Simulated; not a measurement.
How the band gap of cubic perovskite KNbO3 (cubic high-temperature phase) moves with the method

No measured gap is used here. The kind of gap is marked only in some rows: one without "(indirect)" isn't thereby direct, and spin–orbit coupling isn't what makes this gap indirect.

```tsv
level (code)	value (eV)
LDA+SOC	(withheld)
BLYP	1.59
PBE+SOC	1.50 (indirect)
RPBE	(withheld)
r²SCAN+SOC	(withheld)
B3LYP (VWN-RPA form)	3.16
dielectric-dependent PBE hybrid	2.73
HSE06+SOC	2.73 (indirect)
r²SCAN0	3.82
r²SCANh	2.65
Hartree–Fock	10.96
```

Question: Complete the blanks.

Answer: 
- LDA+SOC, value (eV): 1.41 (indirect)
- RPBE, value (eV): 1.57
- r²SCAN+SOC, value (eV): 1.86 (indirect)

Computed values are for a static lattice. Spin–orbit coupling is included only where a level's name says +SOC; with heavier elements it mostly lowers gaps and can invert bands.  Values are at the measured cell. Cutoffs and k meshes differ between the levels. The program's density-functional and Hartree–Fock values are scalar-relativistic unless marked +SOC, with PAW data made under PBE.
